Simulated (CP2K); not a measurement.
# C2H7Al (AlH2Et): a chain of runs, part 2 of 2

CP2K 2026.2. The steps go on from the part before.

## Step 4: The triplet: a structure relaxation at PM6 (run 3)

mol.inp reads:

```
&GLOBAL
 PROJECT_NAME mol
 RUN_TYPE GEO_OPT
 PRINT_LEVEL LOW
&END

&FORCE_EVAL
 METHOD QS
 &DFT
  MULTIPLICITY 3
  LSD T
  &QS
   METHOD PM6
   EPS_DEFAULT 1.0E-10
   &SE
    &COULOMB
     CUTOFF [angstrom] 50
     RC_RANGE [angstrom] 0
    &END
    &EXCHANGE
     CUTOFF [angstrom] 50
     RC_RANGE [angstrom] 0
    &END
   &END
  &END
  &POISSON
   PERIODIC NONE
   POISSON_SOLVER ANALYTIC
  &END
  &SCF
   SCF_GUESS ATOMIC
   EPS_SCF 1.0E-07
   MAX_SCF 150
   &DIAGONALIZATION
    ALGORITHM STANDARD
   &END
   &MIXING
    METHOD DIRECT_P_MIXING
    ALPHA 0.4
   &END
  &END
  &PRINT
   &MOMENTS
    PERIODIC F
    REFERENCE COM
    MAX_MOMENT 1
   &END
   &MULLIKEN OFF
   &END
   &HIRSHFELD OFF
   &END
  &END
 &END
 &SUBSYS
  &CELL
   ABC 15.5 16.5 14.7
   PERIODIC NONE
  &END
  &COORD
   Al     7.949674     9.147366     8.024131
   H      9.515850     9.126272     8.037675
   H      7.154311    10.495185     7.959226
   C      6.966895     7.456403     8.072076
   C      6.815248     6.961458     6.644342
   H      5.984150     7.613965     8.546650
   H      7.517647     6.728205     8.690608
   H      6.272151     6.004815     6.636056
   H      6.235050     7.643407     6.009392
   H      7.775110     6.767695     6.148283
  &END
 &END
&END

&MOTION
 &GEO_OPT
  OPTIMIZER BFGS
  MAX_ITER 100
  MAX_FORCE 4.5E-04
  RMS_FORCE 3.0E-04
 &END
 &PRINT
  &TRAJECTORY
   &EACH
    GEO_OPT 1
   &END
  &END
  &FORCES ON
   &EACH
    GEO_OPT 1
   &END
  &END
  &RESTART OFF
  &END
  &RESTART_HISTORY OFF
  &END
 &END
&END
```

Command:

```sh
$ OMP_NUM_THREADS=1 cp2k.psmp -i mol.inp > mol.out 2>&1
```

The log of the run:

```text
CP2K| version string:                                       CP2K version 2026.2
[...]
 GLOBAL| Method name                                                        CP2K
[...]
 GLOBAL| Run type                                                        GEO_OPT
[...]
                             - Atoms:                                         10
[...]
                             - Spherical basis functions:                     24
[...]
 Number of electrons:                                                         10
[...]
     1 P_Mix/Diag. 0.40E+00    0.0     0.44097594        -8.8145172170 -8.81E+00
[...]
  *** SCF run converged in    30 steps ***
[...]
 ENERGY| Total FORCE_EVAL ( QS ) energy [hartree]            -14.121432835051838
[...]
 OPT| Step number                                                              0
[...]
 OPT| Total energy [hartree]                                      -14.1214328351
[...]
 OPT| Step number                                                             29
[...]
 OPT| Total energy [hartree]                                      -14.2025184189
[...]
 OPT| Step number                                                             30
[...]
 OPT| Total energy [hartree]                                      -14.2025186953
[...]
 ***                    GEOMETRY OPTIMIZATION COMPLETED                      ***
[...]
    14 DIIS/Diag.  0.95E-07    0.0     0.00000009       -14.2025186953 -2.84E-13
  *** SCF run converged in    14 steps ***
  Core-core repulsion energy [eV]:                            840.07976071810060
  Core Hamiltonian energy [eV]:                              -601.67428627908703
  Two-electron integral energy [eV]:                        -1249.75132477220177
  Electronic energy [eV]:                                   -1226.54994866518791
  Total energy [eV]:                                         -386.47018794708725
  Atomic reference energy [eV]:                               391.27738040606710
  Heat of formation [kcal/mol]:                               110.85650042058795
[...]
 SE_DIPOLE| Moment [Debye]          0.32297236       0.63976730       0.51308789
 SE_DIPOLE| Derivative [a.u.]       0.00000000       0.00000000       0.00000000
 ENERGY| Total FORCE_EVAL ( QS ) energy [hartree]            -14.202518695276549
[...]
```

It took 1.8 s on 1 thread of Arm Neoverse V1, shared host.

Step by step:

```
step  energy from the first frame kept (eV)  largest force (eV/Å)
   1                                 0.0000                2.5361
   3                                -0.8568                2.7475
   5                                -1.1902                0.3996
   7                                -1.2016                0.1215
   9                                -1.2138                0.2280
  11                                -1.2344                0.2575
  13                                -1.2433                0.0937
  15                                -1.2448                0.0639
  17                                -1.2462                0.0752
  19                                -1.2471                0.0355
  21                                -1.2475                0.0262
  23                                -1.2477                0.0317
  25                                -1.2480                0.0367
  27                                -1.2485                0.0288
  29                                -1.2486                0.0122
  31                                -1.2486                0.0073
```

After the run. Bond lengths: C4–C5 1.464 Å, Al1–H2 1.575 Å, Al1–H3 1.575 Å, C4–H6 1.071 Å, C4–H7 1.071 Å, C5–H8 1.107 Å, C5–H9 1.101 Å, C5–H10 1.101 Å. Angles: C4–C5–H8 109.7°, C4–C5–H9 113.3°, C4–C5–H10 113.3°, C5–C4–H6 120.9°, C5–C4–H7 120.9°, H8–C5–H9 106.0°, H8–C5–H10 105.9°, H9–C5–H10 108.1°, H6–C4–H7 117.9°, H2–Al1–H3 124.5°.

## Step 5: Energy and gradient at PM6 (run 4)

calc.inp reads:

```
&GLOBAL
    PROJECT_NAME calc
    RUN_TYPE ENERGY_FORCE
    PRINT_LEVEL MEDIUM
&END GLOBAL

&FORCE_EVAL
    METHOD QUICKSTEP
    &DFT
        CHARGE 0
        MULTIPLICITY 1
        ! Quickstep
        &QS
            METHOD PM6
            EPS_DEFAULT 1.0E-10
            &SE
                &COULOMB
                    CUTOFF [angstrom] 50
                    RC_RANGE [angstrom] 0
                &END COULOMB
                &EXCHANGE
                    CUTOFF [angstrom] 50
                    RC_RANGE [angstrom] 0
                &END EXCHANGE
            &END SE
        &END QS
        &POISSON
            PERIODIC NONE
            POISSON_SOLVER ANALYTIC
        &END POISSON
        ! SCF settings
        &SCF
            SCF_GUESS ATOMIC
            EPS_SCF 1.0E-07
            MAX_SCF 150
            ADDED_MOS 4
            &DIAGONALIZATION
                ALGORITHM STANDARD
            &END DIAGONALIZATION
            &MIXING
                METHOD DIRECT_P_MIXING
                ALPHA 0.4
            &END MIXING
        &END SCF
        ! extra output
        &PRINT
            &MOMENTS
                PERIODIC F
                REFERENCE COM
                MAX_MOMENT 1
            &END MOMENTS
            &MO ON
                ENERGIES T
                OCCUPATION_NUMBERS T
                NDIGITS 6
                &EACH
                    QS_SCF 0
                &END EACH
                ADD_LAST NUMERIC
            &END MO
            &HIRSHFELD OFF
            &END HIRSHFELD
        &END PRINT
    &END DFT
    &SUBSYS
        &CELL
            ABC [angstrom] 15.6 16.3 14.6
            PERIODIC NONE
        &END CELL
        &COORD
            Al     8.325243     9.495244     8.138645
            H      9.610225     8.894458     7.453453
            H      7.195308    10.284812     7.376158
            C      6.847520     6.964641     7.966979
            C      6.963116     6.925576     6.508455
            H      5.989774     7.398408     8.439847
            H      7.568408     6.474984     8.589861
            H      6.469321     6.015189     6.118511
            H      6.470414     7.774179     6.010139
            H      8.004506     6.879558     6.155352
        &END COORD
    &END SUBSYS
    &PRINT
        &FORCES ON
        &END FORCES
    &END PRINT
&END FORCE_EVAL
```

Command:

```sh
$ OMP_NUM_THREADS=1 cp2k.psmp -i calc.inp -o calc.out
```

The log of the run:

```text
CP2K| version string:                                       CP2K version 2026.2
[...]
 GLOBAL| Method name                                                        CP2K
[...]
 GLOBAL| Run type                                                   ENERGY_FORCE
[...]
                             - Atoms:                                         10
[...]
                             - Spherical basis functions:                     24
[...]
 Number of electrons:                                                         18
[...]
     1 P_Mix/Diag. 0.40E+00    0.0     0.80802901        -8.9844737305 -8.98E+00
[...]
    26 DIIS/Diag.  0.29E-07    0.0     0.00000007       -14.1424466734 -7.11E-15
  *** SCF run converged in    26 steps ***
  Core-core repulsion energy [eV]:                            840.07980042443728
  Core Hamiltonian energy [eV]:                              -603.87511676257748
  Two-electron integral energy [eV]:                        -1242.08045752582007
  Electronic energy [eV]:                                   -1224.91534552548751
  Total energy [eV]:                                         -384.83554510105029
  Atomic reference energy [eV]:                               391.27738040606710
  Heat of formation [kcal/mol]:                               148.55226294632325
[...]
 SE_DIPOLE| Moment [Debye]         -1.42356016      -2.42783442      -0.62273632
 SE_DIPOLE| Derivative [a.u.]       0.00000000       0.00000000       0.00000000
 ENERGY| Total FORCE_EVAL ( QS ) energy [hartree]            -14.142446673410511
 FORCES| Atomic forces [hartree/bohr]
 FORCES|   Atom     x               y               z               |f|
 FORCES|      1 -3.49548269E-02 -6.11717786E-02 -2.74645450E-02   7.56183024E-02
 FORCES|      2  7.64259693E-03  1.07828817E-02  8.04860890E-03   1.54744929E-02
 FORCES|      3  5.26951521E-03  1.24498300E-02  7.84150602E-03   1.56286684E-02
 FORCES|      4  2.75966858E-02  4.83742853E-02  1.74634113E-02   5.83662512E-02
 FORCES|      5 -6.42074999E-04 -1.39731421E-03 -2.17438223E-03   2.66320960E-03
 FORCES|      6  5.66666654E-05 -5.75794669E-03 -1.67510464E-03   5.99692728E-03
 FORCES|      7 -4.95842557E-03 -3.26213136E-03 -2.15103693E-03   6.31303770E-03
 FORCES|      8  2.10796268E-04  1.92492946E-04 -1.06919627E-03   1.10664776E-03
 FORCES|      9  9.60252179E-05 -2.18647969E-04  6.19624674E-04   6.64050083E-04
 FORCES|     10 -3.16958642E-04  8.32893071E-06  5.61114183E-04   6.44500797E-04
 FORCES| Sum     0.00000000E+00 -1.66533454E-16 -2.25514052E-16
 FORCES| Total atomic force                                       2.80339043E-16
[...]
```

Wall time 0.28 s (1 thread of Arm Neoverse V1, shared host).

## Step 6: Outcome

What follows sums up all 2 parts.

| quantity | value |
| --- | --- |
| run 1, PM6: total energy at the end | -14.30873 Eh |
| run 1, PM6: dipole moment | 0.11 D |
| run 1, PM6: heat of formation | 44.2 kcal/mol |
| triplet, run 2: total energy | -14.12143 Eh |
| triplet, run 2: dipole moment | 5.25 D |
| triplet, run 2: HOMO energy (highest over α and β) | -5.14 eV |
| triplet, run 2: heat of formation at this unrelaxed shape | 161.7 kcal/mol |
| triplet, run 2: largest force on an atom | 6.865 eV/Å |
| triplet, run 3: total energy at the end | -14.20252 Eh |
| triplet, run 3: dipole moment | 0.88 D |
| triplet, run 3: heat of formation | 110.9 kcal/mol |
| run 4, PM6: total energy | -14.14245 Eh |
| run 4, PM6: dipole moment | 2.88 D |
| run 4, PM6: HOMO energy | -6.33 eV |
| run 4, PM6: LUMO energy | -1.35 eV |
| run 4, PM6: HOMO–LUMO gap | 4.98 eV |
| run 4, PM6: heat of formation at this unrelaxed shape | 148.6 kcal/mol |
| run 4, PM6: largest force on an atom | 3.888 eV/Å |
| adiabatic energy of the triplet above the singlet (no zero-point term) | 2.890 eV |

The adiabatic energy of the triplet above the singlet (no zero-point term) is 2.89 eV (67 kcal/mol). The largest force (run 4, PM6) is 3.89 eV/Å: the shape isn't a stationary point for this species at this level. The second species lost a bond as it relaxed, so this leads to another structure. The optimisation (run 1, PM6) took 9 steps. The optimisation (triplet, run 3) took 30 steps.
